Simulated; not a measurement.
System: antifluorite Na2Se. Method: Hartree–Fock (PAW).

Numerical settings: plane-wave cutoff 460 eV, 6×6×6 k mesh, Fermi–Dirac smearing 0.01 eV, scalar-relativistic PAW data made under PBE.

Properties against volume:

```csv
V (Å³/atom),P (GPa),direct gap at Γ (eV)
26.009,1.86,8.804
26.457,1.35,8.726
27.153,0.63,8.608
27.721,0.11,8.517
28.545,-0.55,8.390
29.242,-1.04,8.287
```

A straight line through the gaps at Γ against ln V gives a volume deformation potential dE_g(Γ)/d ln V of -4.4 eV: the gap at Γ widens under compression.

Note: the volume lies 6 % above that of the published cell.

Spin–orbit coupling is not included.
